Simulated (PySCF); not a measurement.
Gas-phase reaction: 4 CH3Cl + 4 C3H4 (propyne) → 2 t-C2H2Cl2 + 3 C4H8 (trans-2-butene)

Method: PySCF energies plus ideal-gas RRHO corrections (1 bar). † marks an energy on the PBE0/def2-TZVP geometry and frequencies; other levels use their own. MP2 freezes the core. 6-31G* has spherical d functions here. All species are closed-shell singlets. B3LYP is the form with VWN-RPA correlation. MP2 isn't extrapolated to the basis-set limit.

ωB97M-V/def2-TZVP† gives ΔH°(298 K) = -460 kJ.

Problem. What do LDA/def2-TZVP†, MP2/def2-SVP†, B3LYP/6-31G* give?

Solution. LDA/def2-TZVP†: -633 kJ; MP2/def2-SVP†: -478 kJ; B3LYP/6-31G*: -468 kJ. For scale, ΔH°(298 K) is -460 kJ at this level, -484 kJ at ωB97X-V/def2-TZVP†, and runs from -633 to -352 kJ over the 19 levels computed.
